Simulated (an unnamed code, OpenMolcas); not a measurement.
**[CF3]− (SMILES F[C-](F)F): methods side by side**

[CF3]−: 4 atoms, total charge -1, spin state singlet. As SMILES, `F[C-](F)F`. The shape is that of a PBE0-D4/def2-TZVPD optimisation.

```tsv
atom	x (Å)	y (Å)	z (Å)
F	-1.2221	0.0388	0.3319
C	-0.0667	-0.1005	-0.4815
F	0.6702	-1.0344	0.2937
F	0.6187	1.0961	-0.1442
```

Each level gives the energy change with the C2–F4 bond stretched from 1.420 to 2.839 Å (eV). The values are calculated.

```
                     level                    kind     program  value (eV)  less FCI/STO-3G
    HF/STO-3G (restricted)            Hartree–Fock     unnamed        7.00            +2.97
 SVWN5/STO-3G (restricted)                     LDA  OpenMolcas        4.04            +0.01
   PBE/STO-3G (restricted)                     GGA     unnamed        3.43            -0.60
r2SCAN/STO-3G (restricted)                meta-GGA  OpenMolcas        3.76            -0.27
M06-2X/STO-3G (restricted)         hybrid meta-GGA  OpenMolcas        5.41            +1.38
 HSE06/STO-3G (restricted)  range-separated hybrid     unnamed        4.52            +0.49
   MP2/STO-3G (restricted)     perturbation theory     unnamed        5.03            +1.00
CCSDTQ/STO-3G (restricted)   coupled cluster or CI     unnamed        4.03             0.00
                FCI/STO-3G      exact in the basis     unnamed        4.03             0.00
```

FCI/STO-3G is exact within its basis and frozen core, so for wave-function methods in that basis the difference is their error; functionals converge differently with the basis, so for them it is only a difference. A spin-restricted reference rises too steeply as a bond breaks; here HF/STO-3G, M06-2X/STO-3G, HSE06/STO-3G, MP2/STO-3G lie well above the multireference or unrestricted value. Where it was recorded, the anion's HOMO is positive in SVWN5/STO-3G, r2SCAN/STO-3G, M06-2X/STO-3G: a fault of the level (basis or self-interaction), which says nothing on whether the real anion is bound. Sets without diffuse functions describe the anion poorly. The first shape isn't each level's own minimum. The values span 3.43 to 7.00 eV. All rows use very small basis sets, so none should be taken for the real molecule's value.

Wall time of the runs with 4 atoms in the input: unnamed code (12 runs), 0.08 to 50 s each. They ran on one thread of Arm Neoverse V1 or Arm Neoverse V2. Each time covers all that its run computed. The hosts were shared, and the unnamed code was a development build.
